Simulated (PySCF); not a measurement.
**UCISD/STO-3G run of CH4N (methyl amino radical)**

Aim: the vertical ionisation energy of CH4N (methyl amino radical) at UCISD/STO-3G, from 2 runs. Input form: a Python script.

The calculation is run with PySCF 2.14.0.

4 further runs of the same task are left out: 4 set aside as unsound or not needed.

**1. Starting point**

CH4N has 6 atoms, charge 0, and is taken as a doublet. SMILES: `C[NH]`. The coordinates come from a PBE0-D4/def2-TZVP relaxation.

Bond lengths: C1–N2 1.430 Å, C1–H3 1.101 Å, C1–H4 1.091 Å, C1–H5 1.101 Å, N2–H6 1.025 Å. Angles: C1–N2–H6 106.9°, N2–C1–H3 111.4°, N2–C1–H4 110.8°, N2–C1–H5 111.7°, H3–C1–H4 108.5°, H3–C1–H5 105.6°, H4–C1–H5 108.6°.

**2. A single-point energy at UCISD/STO-3G**

Input file calc.py:

```python
from pyscf import gto, ci

molecule = gto.M(
    atom='''
C     -0.128690    -0.516462    -0.448432
N     -0.537060     0.799543     1.875364
H     -0.505124     0.705813    -2.090037
H     -1.347186    -2.175642    -0.573910
H      1.849853    -1.128355    -0.646664
H      0.668207     2.315103     1.883490
''',
    basis='sto-3g',
    verbose=4,
    max_memory=1860,
    spin=1,
    charge=0,
    unit='bohr',
)

mf = molecule.UHF()
mf.conv_tol = 1e-10
mf.kernel()
if not mf.converged:
    mf = mf.newton().run(mf.mo_coeff, mf.mo_occ)

cisd = ci.CISD(mf, frozen=2)
cisd.kernel()
e_final = cisd.e_tot
print('E(%s) = %.9f' % ('CISD', e_final))
```

Run with:

```
$ OMP_NUM_THREADS=1 python calc.py
```

The log of the run:

```text
PySCF version 2.14.0

[... 90 lines left out ...]
converged SCF energy = -93.4208400098593  <S^2> = 0.7583876  2S+1 = 2.0083701
[... 1 line left out ...]
******** <class 'pyscf.ci.ucisd.UCISD'> ********
CISD nocc = (np.int64(7), np.int64(6)), nmo = (12, 12)
frozen orbitals 2
max_cycle = 50
direct = 0
conv_tol = 1e-09
max_cycle = 50
max_space = 12
lindep = 0
nroots = 1
Init t2, MP2 energy = -0.0804212405851109
UCISD converged
E(UCISD) = -93.52797779416929  E_corr = -0.1071377843100313
E(CISD) = -93.527977794
```

It took 0.62 s on 1 thread of Arm Neoverse V2, shared host; peak memory 0.12 GiB.

**3. The singlet cation**

Input file input.xyz:

```xyz
6
CH4N
C     -0.068100    -0.273300    -0.237300
N     -0.284200     0.423100     0.992400
H     -0.267300     0.373500    -1.106000
H     -0.712900    -1.151300    -0.303700
H      0.978900    -0.597100    -0.342200
H      0.353600     1.225100     0.996700
```

Input file job.py:

```python
from pyscf import gto, scf, ci

system = gto.M(
    atom='input.xyz',
    max_memory=1860,
    charge=1,
    basis='sto-3g',
    spin=0,
    verbose=4,
)

mf = scf.RHF(system)
mf.conv_tol = 1e-10
mf.kernel()
if not mf.converged:
    mf = mf.newton().run(mf.mo_coeff, mf.mo_occ)

cisd = ci.CISD(mf, frozen=2)
cisd.kernel()
e_final = cisd.e_tot
print('Final energy', e_final)
```

Run with:

```
$ OMP_NUM_THREADS=1 python job.py
```

The log of the run:

```text
PySCF version 2.14.0

[INPUT] num. atoms = 6
[INPUT] num. electrons = 16
[INPUT] charge = 1
[INPUT] spin (= nelec alpha-beta = 2S) = 0
[INPUT] symmetry False subgroup None
[INPUT] Mole.unit = angstrom
[INPUT] Symbol           X                Y                Z      unit          X                Y                Z       unit  Magmom
[INPUT]  1 C     -0.068100000000  -0.273300000000  -0.237300000000 AA   -0.128690349083  -0.516462149844  -0.448432009359 Bohr   0.0
[INPUT]  2 N     -0.284200000000   0.423100000000   0.992400000000 AA   -0.537060164601   0.799543123303   1.875364206018 Bohr   0.0
[INPUT]  3 H     -0.267300000000   0.373500000000  -1.106000000000 AA   -0.505123793096   0.705812707525  -2.090037093769 Bohr   0.0
[INPUT]  4 H     -0.712900000000  -1.151300000000  -0.303700000000 AA   -1.347185754202  -2.175641687212  -0.573909824030 Bohr   0.0
[INPUT]  5 H      0.978900000000  -0.597100000000  -0.342200000000 AA    1.849852903337  -1.128355468978  -0.646664279826 Bohr   0.0
[INPUT]  6 H      0.353600000000   1.225100000000   0.996700000000 AA    0.668207157646   2.315103475205   1.883490028354 Bohr   0.0

nuclear repulsion = 36.2693616011333
number of shells = 10
number of NR pGTOs = 42
number of NR cGTOs = 14
basis = sto-3g
ecp = {}

******** <class 'pyscf.scf.hf.RHF'> ********
method = RHF
initial guess = minao
damping factor = 0
level_shift factor = 0
DIIS = <class 'pyscf.scf.diis.CDIIS'>
diis_start_cycle = 1
diis_space = 8
diis_damp = 0
SCF conv_tol = 1e-10
SCF conv_tol_grad = None
SCF max_cycles = 50
direct_scf = True
direct_scf_tol = 1e-13
Set gradient conv threshold to 1e-05
Initial guess from minao.
init E= -93.3466311792776
  HOMO = -0.249870935106189  LUMO = -0.122207214697265  gap/eV = 3.47391
cycle= 1 E= -93.0503110062708  delta_E= 0.296  |g|= 0.277  |ddm|= 2.79
  HOMO = -0.798943776836356  LUMO = -0.322437080397848  gap/eV = 12.96641
cycle= 2 E= -93.0831875754253  delta_E= -0.0329  |g|= 0.0645  |ddm|= 0.451
  HOMO = -0.767888899543539  LUMO = -0.261366219982251  gap/eV = 13.78318
cycle= 3 E= -93.0863463255456  delta_E= -0.00316  |g|= 0.0283  |ddm|= 0.125
  HOMO = -0.774644012723661  LUMO = -0.261375361806862  gap/eV = 13.96675
cycle= 4 E= -93.0871803552158  delta_E= -0.000834  |g|= 0.00683  |ddm|= 0.0833
  HOMO = -0.774480170332852  LUMO = -0.260364447567429  gap/eV = 13.98980
cycle= 5 E= -93.0872331362916  delta_E= -5.28e-05  |g|= 0.000824  |ddm|= 0.023
  HOMO = -0.774608893983813  LUMO = -0.260423609910265  gap/eV = 13.99169
cycle= 6 E= -93.0872336375188  delta_E= -5.01e-07  |g|= 0.000185  |ddm|= 0.00237
  HOMO = -0.774589695262487  LUMO = -0.260349886377771  gap/eV = 13.99318
cycle= 7 E= -93.0872336556013  delta_E= -1.81e-08  |g|= 4.9e-05  |ddm|= 0.000467
  HOMO = -0.774591056402345  LUMO = -0.260364731600047  gap/eV = 13.99281
cycle= 8 E= -93.0872336570546  delta_E= -1.45e-09  |g|= 5.26e-06  |ddm|= 0.00014
  HOMO = -0.774591178444787  LUMO = -0.26036453318819  gap/eV = 13.99282
cycle= 9 E= -93.0872336570719  delta_E= -1.74e-11  |g|= 3.89e-07  |ddm|= 1.52e-05
  HOMO = -0.774591048524855  LUMO = -0.260364536054188  gap/eV = 13.99282
Extra cycle  E= -93.0872336570721  delta_E= -1.14e-13  |g|= 2.56e-07  |ddm|= 8.59e-07
converged SCF energy = -93.0872336570721

******** <class 'pyscf.ci.cisd.RCISD'> ********
CISD nocc = 6, nmo = 12
frozen orbitals 2
max_cycle = 50
direct = 0
conv_tol = 1e-09
max_cycle = 50
max_space = 12
lindep = 0
nroots = 1
Init t2, MP2 energy = -0.09426013515063
RCISD converged
E(RCISD) = -93.2111588982003  E_corr = -0.1239252411282408
Final energy -93.2111588982003
```

Wall time 0.52 s (1 thread of Arm Neoverse V2, shared host); peak memory 0.1 GiB.

**4. Outcome**

Level: UCISD/STO-3G, 2 core orbitals frozen.

| quantity | value |
| --- | --- |
| doublet CH4N: total energy | -93.52798 Eh |
| doublet CH4N: dipole moment (Hartree–Fock density) | 1.78 D |
| doublet CH4N: HOMO energy (Hartree–Fock orbitals) (highest over α and β) | -9.24 eV |
| doublet CH4N: LUMO energy (Hartree–Fock orbitals) (lowest over α and β) | 8.51 eV |
| doublet CH4N: correlation energy (2 core orbitals frozen) | -107.1 mEh |
| doublet CH4N: ⟨S²⟩ of the reference determinant | 0.758 |
| singlet cation: total energy | -93.21116 Eh |
| singlet cation: HOMO energy (Hartree–Fock orbitals) | -21.08 eV |
| singlet cation: LUMO energy (Hartree–Fock orbitals) | -7.08 eV |
| singlet cation: HOMO–LUMO gap (Hartree–Fock orbitals) | 13.99 eV |
| singlet cation: correlation energy (2 core orbitals frozen) | -123.9 mEh |
| vertical ionisation energy (to the singlet cation) | 8.621 eV |

**Reading.** Removing an electron at fixed nuclei costs 8.62 eV (832 kJ/mol). Only the singlet of the ionised species was computed; a triplet could lie lower. In a minimal basis such a difference can be off by several eV, whatever the method. Mulliken charges (doublet CH4N) of the mean-field density run from -0.22 on N2 to +0.14 on H6. Mulliken charges (singlet cation) of the mean-field density run from -0.15 on C1 to +0.34 on H6; they depend strongly on the basis.
